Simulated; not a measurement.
Input file:

```yaml
crystal:
  periodic: [false, false, false]
  atoms:
    - {symbol: Al, position_ang: [0.057088, 0.001957, 0.582694]}
    - {symbol: N, position_ang: [-0.107786, 0.010331, -1.149985]}
    - {symbol: H, position_ang: [-0.031166, 1.385171, 1.305984]}
    - {symbol: H, position_ang: [0.051943, -1.484626, 1.324198]}
    - {symbol: H, position_ang: [-0.051116, -0.096496, -2.247696]}
basis:
  gaussian: {orbitals: cc-pVDZ}
magnetization: {spin_polarized: true, initial_magnetization: 1}
hamiltonian: {xc: hf}
output: {forces: true, orbitals: {seedname: orbitals}}
```

```sh
$ dft run in.yaml --threads 1 --pin off --events-out ev --progress --plain --max-ram 2393MiB
```

Log:

```
448 factors; integrals over basis functions are off by at most 9.4e-4 eV
mean field evaluation 1: about -8106.3994 eV, gradient 2.3e1 eV
mean field evaluation 2: about -8106.4279 eV, gradient 2.3e1 eV
mean field evaluation 4: about -8110.4847 eV, gradient 3.1e0 eV
mean field evaluation 8: about -8110.6979 eV, gradient 1.8e-1 eV
mean field evaluation 16: about -8110.3433 eV, gradient 4.7e0 eV
mean field evaluation 32: about -8110.1955 eV, gradient 1.5e-1 eV
mean field evaluation 64: about -8110.5101 eV, gradient 6.1e0 eV
mean field -8110.69896858 eV, -298.0626894660 hartree, gradient 2.1e-5 eV, S^2 0.766316; 2 other end points of the search recorded, 0 dependent functions left out
the calculation of the forces begins
reference -8110.69896858 eV, -298.0626894660 hartree; 12, 11 occupied and 35, 36 virtual orbitals, 448 factors
Total energy: -8110.69896858 eV, -298.0626894660 hartree
Atom 0 at     0.057088     0.001957     0.582694 Å, force    -0.243317    -1.015358     1.113756 eV/Å
Atom 1 at    -0.107786     0.010331    -1.149985 Å, force     0.156548    -0.482595    -4.850316 eV/Å
Atom 2 at    -0.031166     1.385171     1.305984 Å, force     0.125946     0.161695     0.163541 eV/Å
Atom 3 at     0.051943    -1.484626     1.324198 Å, force     0.119254     0.903676    -0.407034 eV/Å
Atom 4 at    -0.051116    -0.096496    -2.247696 Å, force    -0.158430     0.432582     3.980053 eV/Å
Dipole moment:     0.113593     0.013546    -0.217834 e Å
```

Forces (eV/Å):
```
Al  -0.243 -1.015  1.114
N    0.157 -0.483 -4.850
H    0.126  0.162  0.164
H    0.119  0.904 -0.407
H   -0.158  0.433  3.980
```

Ran on 1 thread of Arm Neoverse V1, shared host: 0.75 s wall, 0.08 GiB peak host memory.
